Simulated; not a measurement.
A nudged elastic band was laid between two geometries of BH$_{6}$N (8 atoms, charge 0, multiplicity 1).

Method: RKS PBE0-D4/def2-SVP.

```
movable images  : 7
climbing image  : yes
spring          : 5.0 eV/Å²
optimiser       : quadratic models (default)
start path      : through a guess of the saddle point
force threshold : 0.03 eV/Å
iteration limit : 60
end points      : relaxed
```

Image 0:

```xyz
8
Properties=species:S:1:pos:R:3
B -0.207 -0.791 -0.164
H 0.403 -1.083 -1.184
H -1.422 -0.786 -0.314
H 0.155 -1.432 0.814
H 1.205 0.857 0.299
N 0.199 0.760 0.157
H -0.067 1.378 -0.610
H -0.266 1.096 1.001
```

Image 8:

```xyz
8
Properties=species:S:1:pos:R:3
B -1.048 -0.673 0.523
H 2.522 0.250 -1.551
H -1.886 -0.998 -0.286
H -0.752 -1.384 1.456
H 1.873 0.173 -1.160
N -0.403 0.549 0.375
H -0.607 1.197 -0.376
H 0.301 0.887 1.019
```

(1) What changes between the two ends?

(2) What energy profile does the band end with?

(3) What is the geometry of the highest image?

The band took 10 iterations and about 70 core-seconds.

## Answers

(1) Bonds broken: B1–H2, H5–N6. Bonds formed: H2–H5. BH6N becomes BH4N + H2.

(2) The run converged. The highest image is number 3 of 0 to 8, 155.4 kJ/mol above the first end and 138.9 kJ/mol above the last; the last end lies 16.5 kJ/mol above the first. Neighbouring images differ by up to 1.2 eV, so the band resolves the path poorly. A vibrational analysis at the climbing image gives one clearly imaginary mode, 1290i cm⁻¹: a first-order saddle point. The orbitals stay closed-shell, which can raise the energy where a bond breaks towards radicals; this wasn't checked here.

```
image  path coordinate (Å)  energy (kJ/mol)  B1–H2 (Å)  H5–N6 (Å)  H2–H5 (Å)
    0                 0.00              0.0       1.22       1.02       2.57
    1                 0.74              6.2       1.22       1.02       2.37
    2                 1.48             36.2       1.24       1.02       1.81
    3                 2.23            155.4       1.38       1.40       0.99
    4                 2.98             59.2       2.04       2.14       0.77
    5                 3.73             24.0       2.76       2.66       0.76
    6                 4.48             18.5       3.46       2.89       0.76
    7                 5.24             17.1       3.88       2.83       0.76
    8                 5.99             16.5       4.23       2.77       0.76
```

(3) 
```xyz
8
Properties=species:S:1:pos:R:3:forces:R:3
B -0.250 -0.614 -0.016 0.00 0.00 -0.01
H 0.861 -0.921 -0.774 0.00 0.00 0.00
H -1.154 -0.848 -0.786 0.00 0.00 0.00
H -0.100 -1.324 0.954 0.00 0.00 0.00
H 0.865 0.037 -0.518 -0.02 -0.01 0.00
N 0.049 0.907 0.216 0.02 0.00 0.01
H -0.566 1.573 -0.234 -0.01 0.00 -0.01
H 0.294 1.189 1.157 0.00 0.00 0.00
```

Time of the run: 69 s on 1 thread of Arm Neoverse V2 (shared host), peak memory 0.1 GiB.
